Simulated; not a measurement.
**Molecular dynamics of BClH₄O**

Input:

```yaml
crystal:
  periodic: [false, false, false]
  atoms:
    - { symbol: B, position_ang: [0.079009, 0.24035, 0.027661] }
    - { symbol: Cl, position_ang: [0.054061, -0.183771, 2.191754] }
    - { symbol: O, position_ang: [1.321296, 0.051888, -0.516513] }
    - { symbol: H, position_ang: [1.379364, -0.819409, -0.951718] }
    - { symbol: H, position_ang: [-0.975295, -0.204737, -0.326699] }
    - { symbol: H, position_ang: [-0.05564, 1.531312, 0.281831] }
    - { symbol: H, position_ang: [0.035005, 1.102668, 1.180083] }
basis:
  gaussian: { orbitals: "6-31G*" }
hamiltonian:
  xc: pbe
  dispersion: d4
md:
  timestep: 0.5
  n_steps: 200
  ensemble: nve
  temperature: 100.0
  initial_velocities: maxwell_boltzmann
  seed: 10006
```

Launched with:

```bash
$ dft run input.yaml --threads 1 --pin off --max-ram 2048MiB --backend cpu --events-out ev --progress --plain --runs-dir out
```

It starts at the highest image of a converged band, a first-order saddle point between two minima.

Output, in part (step lines, the closing report, with atoms numbered from 0):

```
md step     0: t =     0.00 fs  T =   100.0 K  F+E_penalty+E_count = -15301.86913838 eV  E_kin = 0.064630 eV  conserved = -15301.80450838 eV  (24 SCF iters)
md step     1: t =     0.50 fs  T =    99.0 K  F+E_penalty+E_count = -15301.86849871 eV  E_kin = 0.063993 eV  conserved = -15301.80450569 eV  (28 SCF iters)
md step     2: t =     1.00 fs  T =    96.1 K  F+E_penalty+E_count = -15301.86663478 eV  E_kin = 0.062141 eV  conserved = -15301.80449413 eV  (28 SCF iters)
md step     3: t =     1.50 fs  T =    91.7 K  F+E_penalty+E_count = -15301.86373663 eV  E_kin = 0.059260 eV  conserved = -15301.80447660 eV  (28 SCF iters)
md step     4: t =     2.00 fs  T =    86.1 K  F+E_penalty+E_count = -15301.86008725 eV  E_kin = 0.055630 eV  conserved = -15301.80445721 eV  (28 SCF iters)
md step     5: t =     2.50 fs  T =    79.8 K  F+E_penalty+E_count = -15301.85599784 eV  E_kin = 0.051558 eV  conserved = -15301.80443986 eV  (28 SCF iters)
md step     6: t =     3.00 fs  T =    73.2 K  F+E_penalty+E_count = -15301.85174595 eV  E_kin = 0.047319 eV  conserved = -15301.80442716 eV  (28 SCF iters)
md step     7: t =     3.50 fs  T =    66.7 K  F+E_penalty+E_count = -15301.84753426 eV  E_kin = 0.043114 eV  conserved = -15301.80441983 eV  (28 SCF iters)
[... lines left out ...]
Total energy: -15303.08186674 eV, -562.3778858013 hartree
Atom 0 at     0.055342    -0.274848     0.398693 Å, force     1.681374     0.229897    -2.325468 eV/Å
Atom 1 at     0.100476    -0.264888     2.069505 Å, force    -0.186138     0.189488     2.535469 eV/Å
Atom 2 at     1.279197     0.008172    -0.271721 Å, force    -2.474039    -1.284453    -0.416428 eV/Å
Atom 3 at     0.995424    -0.406999    -1.140780 Å, force     0.917088     0.817963     0.258117 eV/Å
Atom 4 at    -0.942487    -0.597465    -0.198203 Å, force     0.061467     0.047819    -0.051868 eV/Å
Atom 5 at    -0.180545     5.559907    -0.771137 Å, force    -0.003628     0.137088    -0.121083 eV/Å
Atom 6 at    -0.199325     6.126128    -1.271430 Å, force     0.003876    -0.137801     0.121261 eV/Å
Dipole moment:    -0.126559    -0.129515    -0.366713 e Å
```

The steps, from the saved trajectory:

```csv
time (fs),T (K),potential energy less start (eV),conserved less start (meV/atom)
0,100,0.000,0.00
3,73,0.017,0.01
6,39,0.040,0.01
9,25,0.049,0.02
12,41,0.038,0.01
15,63,0.024,0.01
18,77,0.015,0.01
21,71,0.019,0.01
24,66,0.022,0.02
27,87,0.009,0.02
30,142,-0.027,0.02
33,245,-0.093,0.02
36,393,-0.189,0.02
39,580,-0.310,0.01
42,802,-0.453,0.02
45,1077,-0.631,0.01
48,1390,-0.834,0.01
51,1699,-1.034,-0.02
54,1891,-1.158,-0.03
57,1971,-1.210,-0.02
60,2049,-1.260,-0.02
63,2114,-1.302,-0.03
66,2104,-1.295,-0.02
69,2039,-1.253,-0.03
72,1869,-1.144,-0.03
75,1606,-0.973,0.00
78,1387,-0.832,0.02
81,1331,-0.796,0.02
84,1428,-0.858,0.00
87,1567,-0.948,0.00
90,1779,-1.085,0.02
93,2135,-1.315,-0.05
96,2370,-1.468,-0.12
99,2140,-1.319,-0.09
```

The run went to its last step. The conserved energy stayed within 0.13 meV per atom of its start (net change -0.053 meV per atom), so the integration is sound. The kinetic energy rose, since the run started high on the potential surface and went downhill. It ends in pieces (BClH2O + H2), so much of that is their flight and rotation, not heat. A run of 0.1 ps of so small a system gives no equilibrium averages. The orbitals stay closed-shell, which can raise the energy where a bond breaks towards radicals; this wasn't checked here.

Between its relaxed ends the band would form B1–H6, Cl2–H7 and break B1–Cl2, H6–H7. These pairs go: B1–H6 1.32 → 5.96 Å, Cl2–H7 1.64 → 7.22 Å, B1–Cl2 2.21 → 1.67 Å, H6–H7 1.00 → 0.76 Å. In the last frame they stand as before the step (other bonds may differ from the relaxed reactants and products). It ends as BClH2O + H2. Pairs count as bonded within 1.25 times the sum of covalent radii (0.12 Å more for H–H).

Last frame:

```xyz
7
Properties=species:S:1:pos:R:3
B 0.055 -0.275 0.399
Cl 0.101 -0.265 2.070
O 1.279 0.008 -0.272
H 0.995 -0.407 -1.141
H -0.943 -0.598 -0.198
H -0.180 5.560 -0.771
H -0.199 6.126 -1.271
```

Time of the run: 4.1 min on 1 thread of Arm Neoverse V1 (shared host), peak memory 0.098 GiB.
